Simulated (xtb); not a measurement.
**C2Cl2S (SMILES S=C=C(Cl)Cl) at GFN2-xTB**

What is the vertical singlet–triplet gap of C2Cl2S at GFN2-xTB? 

The calculation is run with xtb 6.7.1.

8 further runs of the same task are left out: 8 set aside as unsound or not needed.

## (1) The molecule

C2Cl2S has 5 atoms, charge 0, and is taken as a singlet. SMILES: `S=C=C(Cl)Cl`. The shape is that of a GFN2-xTB optimisation.

Bond lengths: S1–C2 1.553 Å, C2–C3 1.304 Å, C3–Cl4 1.733 Å, C3–Cl5 1.733 Å. Angles: S1–C2–C3 179.9°, C2–C3–Cl4 121.7°, C2–C3–Cl5 121.8°, Cl4–C3–Cl5 116.4°.

## (2) Energy and forces at GFN2-xTB

Input file detailed.inp:

```
$chrg 0
$spin 0
$end
```

Input file mol.xyz:

```xyz
5

S      0.644010    -1.271040     1.918770
C      0.226820    -0.445150     0.671130
C     -0.125610     0.248820    -0.375050
Cl    -1.165960    -0.407310    -1.595340
Cl     0.420730     1.874680    -0.619510
```

Launch:

```
$ xtb --grad --input detailed.inp -- mol.xyz | tee run.log
```

Standard output:

```text
* xtb version 6.7.1
[...]
          :  # basis functions                  38          :
[...]
          :  # electrons                        28          :
[...]
          :  Hamiltonian                  GFN2-xTB          :
[...]
          :  net charge                          0          :
          :  unpaired electrons                  0          :
[...]
   *** convergence criteria satisfied after 14 iterations ***
[...]
         ::                     SUMMARY                     ::
         :::::::::::::::::::::::::::::::::::::::::::::::::::::
         :: total energy             -16.559545354196 Eh    ::
         :: gradient norm              0.000191548583 Eh/a0 ::
         :: HOMO-LUMO gap              1.237749948002 eV    ::
         ::.................................................::
         :: SCC energy               -16.673115935563 Eh    ::
         :: -> isotropic ES            0.005212024634 Eh    ::
         :: -> anisotropic ES         -0.000965990482 Eh    ::
         :: -> anisotropic XC          0.004923789183 Eh    ::
         :: -> dispersion             -0.005012894751 Eh    ::
         :: repulsion energy           0.113570581368 Eh    ::
         :: add. restraining           0.000000000000 Eh    ::
         :: total charge               0.000000000000 e     ::
         :::::::::::::::::::::::::::::::::::::::::::::::::::::
[...]
        14        2.0000           -0.3882596             -10.5651 (HOMO)
        15                         -0.3427732              -9.3273 (LUMO)
[...]
     #   Z          covCN         q      C6AA      α(0)
     1  16 S        0.989     0.016   138.514    19.906
     2   6 C        2.063     0.045    29.802     8.818
     3   6 C        2.774     0.126    25.216     8.224
     4  17 Cl       1.052    -0.094   102.099    15.459
     5  17 Cl       1.051    -0.094   102.099    15.459
[...]
     #   Z sym  total        # sym  WBO       # sym  WBO       # sym  WBO
 ---------------------------------------------------------------------------
     1  16 S    2.415 --     2 C    2.044     3 C    0.199
     2   6 C    3.933 --     1 S    2.044     3 C    1.738
     3   6 C    3.848 --     2 C    1.738     5 Cl   0.956     4 Cl   0.955
                             1 S    0.199
     4  17 Cl   1.167 --     3 C    0.955
     5  17 Cl   1.167 --     3 C    0.956
 ---------------------------------------------------------------------------
[...]
molecular dipole:
                 x           y           z       tot (Debye)
 q only:        0.142      -0.279       0.421
   full:        0.031      -0.059       0.090       0.284
molecular quadrupole (traceless):
[...]
          | TOTAL ENERGY              -16.559545354196 Eh   |
          | GRADIENT NORM               0.000191548583 Eh/α |
          | HOMO-LUMO GAP               1.237749948002 eV   |
           -------------------------------------------------
[...]
```

Standard error:

```text
normal termination of xtb
```

Run time: 0.034 s. Hardware: 1 thread of Intel Xeon Platinum 8375C at 2.90GHz (Ice Lake), shared host.

## (3) The triplet

Input file coord:

```
$coord
      1.217002521520     -2.401917493444      3.625949796148  s
      0.428627679588     -0.841211584377      1.268251894020  c
     -0.237368498514      0.470201654329     -0.708741783041  c
     -2.203345072269     -0.769704347821     -3.014755675660  cl
      0.795064472414      3.542631771313     -1.170704231467  cl
$end
```

Launch:

```
$ xtb coord --uhf 2 --gfn 2 --grad -P 1 | tee xtb.out
```

Standard output, shortened:

```text
* xtb version 6.7.1
[...]
          :  # basis functions                  38          :
[...]
          :  # electrons                        28          :
[...]
          :  Hamiltonian                  GFN2-xTB          :
[...]
          :  net charge                          0          :
          :  unpaired electrons                  2          :
[...]
   *** convergence criteria satisfied after 14 iterations ***
[...]
         ::                     SUMMARY                     ::
         :::::::::::::::::::::::::::::::::::::::::::::::::::::
         :: total energy             -16.499699930956 Eh    ::
         :: gradient norm              0.048143806811 Eh/a0 ::
         :: HOMO-LUMO gap              2.120471271947 eV    ::
         ::.................................................::
         :: SCC energy               -16.613270512320 Eh    ::
         :: -> isotropic ES            0.004243412979 Eh    ::
         :: -> anisotropic ES         -0.000561875184 Eh    ::
         :: -> anisotropic XC          0.002286337365 Eh    ::
         :: -> dispersion             -0.005033851082 Eh    ::
         :: repulsion energy           0.113570581365 Eh    ::
         :: add. restraining           0.000000000000 Eh    ::
         :: total charge               0.000000000000 e     ::
         :::::::::::::::::::::::::::::::::::::::::::::::::::::
[...]
        15        1.0000           -0.3169764              -8.6254 (HOMO)
        16                         -0.2390505              -6.5049 (LUMO)
[...]
molecular dipole:
                 x           y           z       tot (Debye)
 q only:        0.017      -0.032       0.049
   full:       -0.108       0.216      -0.325       1.030
molecular quadrupole (traceless):
[...]
          | TOTAL ENERGY              -16.499699930956 Eh   |
          | GRADIENT NORM               0.048143806811 Eh/α |
          | HOMO-LUMO GAP               2.120471271947 eV   |
           -------------------------------------------------
[...]
```

Standard error:

```text
normal termination of xtb
```

Run time: 0.038 s. Hardware: 1 thread of Intel Xeon Platinum 8375C at 2.90GHz (Ice Lake), shared host.

## (4) Summary of results

At GFN2-xTB:

| quantity | value |
| --- | --- |
| singlet: total energy | -16.55955 Eh |
| singlet: dipole moment | 0.28 D |
| singlet: HOMO energy | -10.57 eV |
| singlet: LUMO energy | -9.33 eV |
| singlet: HOMO–LUMO gap | 1.24 eV |
| singlet: dispersion energy | -13.16 kJ/mol |
| singlet: largest force on an atom | 0.007 eV/Å |
| singlet: mean polarisability (D4 model) | 67.9 bohr³ |
| triplet: total energy | -16.49970 Eh |
| triplet: dipole moment | 1.03 D |
| triplet: HOMO energy (partly filled) | -8.63 eV |
| triplet: LUMO energy | -6.50 eV |
| triplet: dispersion energy | -13.22 kJ/mol |
| triplet: largest force on an atom | 1.987 eV/Å |
| triplet: mean polarisability (D4 model) | 68.0 bohr³ |
| vertical energy of the triplet above the singlet | 1.628 eV |

The method runs without spin polarisation, so open shells lack the exchange term that lowers high spin: such gaps come out too high and can have the wrong sign. At this shape the triplet lies 1.63 eV (38 kcal/mol) above the singlet.
